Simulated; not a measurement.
`NCOCF` → `[CH2]N`• + `[O]CF`•  (homolysis of the C–O bond)

Isolated molecules relaxed with PBE0-D4/def2-TZVP; ΔE leaves out vibrations. CBS: MP2 limit from def2 TZ/QZ plus the TZ coupled-cluster correction, frozen cores. DFT in def2-TZVPP. B3LYP here is the variant with VWN-RPA as its local correlation; programs differ in this. No spin–orbit coupling; open shells (•) take unrestricted orbitals. One conformer a species, not always the lowest.

`NCOCF`:

Cartesian coordinates in Å:
```
N -1.395 1.392 -0.121
C -0.697 0.224 0.250
O 0.617 0.179 -0.337
C 1.270 -1.001 -0.154
F 1.683 -1.151 1.161
H -1.489 1.471 -1.125
H -0.942 2.226 0.228
H -0.598 0.185 1.337
H -1.246 -0.665 -0.088
H 2.164 -0.992 -0.780
H 0.632 -1.868 -0.373
```

`[CH2]N`•:

Z-matrix (Å, degrees):
```
C
N 1 1.386
H 1 1.082 2 116.9
H 1 1.082 2 116.8 3 -149.1
H 2 1.008 1 115.5 3 -39.3
H 2 1.008 1 115.5 3 -171.7
```

`[O]CF`•:

Cartesian coordinates in Å:
```
O 0.377 0.652 1.070
C 0.029 0.009 -0.009
F -1.231 -0.544 0.015
H 0.075 0.696 -0.879
H 0.750 -0.813 -0.198
```

```json
{"level": "PBE-D4", "ΔE (kcal/mol)": "80.7", "difference from CCSD(T)/CBS": "-8.9"}
{"level": "r2SCAN-D4", "ΔE (kcal/mol)": "78.0", "difference from CCSD(T)/CBS": "-11.6"}
{"level": "PBE0-D4", "ΔE (kcal/mol)": "82.1", "difference from CCSD(T)/CBS": "-7.5"}
{"level": "B3LYP-D4", "ΔE (kcal/mol)": "79.5", "difference from CCSD(T)/CBS": "-10.1"}
{"level": "ωB97X-V", "ΔE (kcal/mol)": "85.4", "difference from CCSD(T)/CBS": "-4.2"}
{"level": "ωB97M-V", "ΔE (kcal/mol)": "85.9", "difference from CCSD(T)/CBS": "-3.7"}
{"level": "B2PLYP", "ΔE (kcal/mol)": "83.2", "difference from CCSD(T)/CBS": "-6.4"}
{"level": "PBE", "ΔE (kcal/mol)": "79.1", "difference from CCSD(T)/CBS": "-10.5"}
{"level": "r2SCAN", "ΔE (kcal/mol)": "77.5", "difference from CCSD(T)/CBS": "-12.1"}
{"level": "PBE0", "ΔE (kcal/mol)": "80.7", "difference from CCSD(T)/CBS": "-8.9"}
{"level": "B3LYP", "ΔE (kcal/mol)": "77.0", "difference from CCSD(T)/CBS": "-12.6"}
{"level": "HF/def2-TZVPP", "ΔE (kcal/mol)": "55.1", "difference from CCSD(T)/CBS": "-34.5"}
{"level": "MP2/def2-TZVPP", "ΔE (kcal/mol)": "96.8", "difference from CCSD(T)/CBS": "7.2"}
{"level": "SCS-MP2/def2-TZVPP", "ΔE (kcal/mol)": "94.2", "difference from CCSD(T)/CBS": "4.6"}
{"level": "CCSD/def2-TZVPP", "ΔE (kcal/mol)": "84.8", "difference from CCSD(T)/CBS": "-4.8"}
{"level": "CCSD(T)/def2-TZVPP", "ΔE (kcal/mol)": "87.4", "difference from CCSD(T)/CBS": "-2.2"}
{"level": "HF/def2-QZVPP", "ΔE (kcal/mol)": "54.9", "difference from CCSD(T)/CBS": "-34.7"}
{"level": "MP2/def2-QZVPP", "ΔE (kcal/mol)": "98.0", "difference from CCSD(T)/CBS": "8.4"}
{"level": "SCS-MP2/def2-QZVPP", "ΔE (kcal/mol)": "95.6", "difference from CCSD(T)/CBS": "6.0"}
{"level": "HF/CBS(def2)", "ΔE (kcal/mol)": "54.9", "difference from CCSD(T)/CBS": "-34.7"}
{"level": "MP2/CBS(def2)", "ΔE (kcal/mol)": "99.1", "difference from CCSD(T)/CBS": "9.5"}
{"level": "CCSD/CBS(def2)", "ΔE (kcal/mol)": "87.0", "difference from CCSD(T)/CBS": "-2.6"}
{"level": "CCSD(T)/CBS", "ΔE (kcal/mol)": "89.6", "difference from CCSD(T)/CBS": "0"}
```

Largest T1 diagnostic among the species: 0.021.

From PBE to PBE0 (25 % exact exchange), in def2-TZVPP and without D4, ΔE moves by +1.6 kcal/mol. In def2-TZVPP, CCSD(T) changes the Hartree–Fock value by +32.2 kcal/mol (the triples alone add +2.6 kcal/mol) and MP2 changes it by +41.7 kcal/mol; breaking electron pairs costs correlation energy, which Hartree–Fock lacks. The D4 term adds +2.5 kcal/mol with B3LYP and +1.4 kcal/mol with PBE0; it sums over pairs of atoms, weighted by their polarisabilities, and B3LYP, whose exchange is more repulsive, gets the larger term.

CCSD(T)/CBS has its own doubt, a few kJ/mol and more with outer-core shells, so smaller differences from it don't rank the levels.

Wall-clock times of runs on species here (5 to 11 atoms): PBE0-D4/def2-TZVPP single point (3 runs), 1.7 to 2.4 s each on 2 to 4 threads; PBE-D4/def2-TZVPP single point (3 runs), 1.6 to 2.7 s each on 2 to 4 threads; B97M-V/def2-TZVPP single point (2 runs), 4 to 6.5 s each on 2 threads; wB97X-V/def2-TZVPP single point (3 runs), 4.4 to 8.1 s each on 2 to 4 threads; PBE0-D4/def2-TZVP relaxation (3 runs), 11 to 19 s each on 2 to 4 threads; PBE0-D4/def2-TZVP vibrational analysis (2 runs), 21 to 26 s each on 2 threads. They ran on AMD EPYC 7R13 or Intel Xeon at 2.6 GHz (where recorded). Some hosts were shared, and the program was a development build.
